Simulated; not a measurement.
We consider chalcopyrite CuGaS2, described by r²SCAN-D4 (plane waves, PAW).

Settings: plane-wave cutoff 560 eV, 10×10×10 k mesh, Fermi–Dirac smearing 0.01 eV, no spin polarisation, scalar-relativistic PAW data made under PBE.

On both sides of the equilibrium volume: at 17.984 Å³/atom the pressure is 1.89 GPa and the direct gap at Γ 1.435 eV; at 18.718 Å³/atom they are -1.68 GPa and 1.214 eV. The fitted bulk modulus is 89.0 GPa.

### Question
Work out the volume deformation potential of this gap and its pressure coefficient, in two ways.

### Answer
a_V = dE_g/d ln V = (1.214 − 1.435)/ln(18.718/17.984) = -5.52 eV. Since dP = −B d ln V, dE_g/dP = −a_V/B = 62 meV/GPa. Straight from the pressures: (1.435 − 1.214)/(1.89 − (-1.68)) = 62 meV/GPa. At this level and over this range the gap at Γ widens under pressure.

Spin–orbit coupling is not included.

The program is an electronic-structure code.
